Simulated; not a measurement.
Reaction (formal hydrolysis of a C–F bond): `N#COCF` + H₂O → `N#COCO` + H–F

Gas-phase electronic energies from the program, PBE0-D4/def2-TZVP geometries. CCSD(T)/CBS is the MP2 limit (def2-TZVPP, def2-QZVPP) plus CCSD(T) − MP2 in def2-TZVPP, frozen cores. This one scheme is used for every species. Functionals use def2-TZVPP. B3LYP here is the variant with VWN-RPA as its local correlation; programs differ in this. One conformer a species, not always the lowest.

| level | ΔE (kJ/mol) | difference from CCSD(T)/CBS |
| --- | --- | --- |
| PBE-D4 | -9.8 | -0.4 |
| r2SCAN-D4 | -8.0 | 1.4 |
| PBE0-D4 | -10.0 | -0.6 |
| B3LYP-D4 | -7.0 | 2.4 |
| ωB97X-V | -5.8 | 3.6 |
| ωB97M-V | -6.3 | 3.1 |
| B2PLYP | -7.3 | 2.1 |
| PBE | -8.7 | 0.7 |
| r2SCAN | -7.7 | 1.7 |
| PBE0 | -9.1 | 0.3 |
| B3LYP | -5.3 | 4.1 |
| HF/def2-TZVPP | -1.6 | 7.8 |
| MP2/def2-TZVPP | -12.3 | -2.9 |
| SCS-MP2/def2-TZVPP | -8.6 | 0.8 |
| CCSD/def2-TZVPP | -7.4 | 2.0 |
| CCSD(T)/def2-TZVPP | -8.8 | 0.6 |
| HF/def2-QZVPP | -1.3 | 8.1 |
| MP2/def2-QZVPP | -12.5 | -3.1 |
| SCS-MP2/def2-QZVPP | -8.9 | 0.5 |
| HF/CBS(def2) | -1.2 | 8.2 |
| MP2/CBS(def2) | -12.9 | -3.5 |
| CCSD/CBS(def2) | -8.1 | 1.3 |
| CCSD(T)/CBS | -9.4 | 0 |

Largest T1 diagnostic among the species: 0.014.

In def2-TZVPP, CCSD(T) changes the Hartree–Fock value by −7.2 kJ/mol (the triples alone add −1.4 kJ/mol) and MP2 changes it by −10.6 kJ/mol.

CCSD(T)/CBS has its own doubt, a few kJ/mol and more with outer-core shells, so smaller differences from it don't rank the levels.

Wall-clock times of runs on species here (2 to 8 atoms): B97M-V/def2-TZVPP single point (3 runs), 0.45 to 10 s each; B3LYP-D4/def2-TZVPP single point (4 runs), 0.25 to 4 s each; wB97X-V/def2-TZVPP single point (4 runs), 0.4 to 8.5 s each; MP2/def2-QZVPP single point, 22 s. They ran on 2 threads of AMD EPYC 7R13 or Arm Neoverse V1 (where recorded). Some hosts were shared, so the times are rough. The program was a development build.
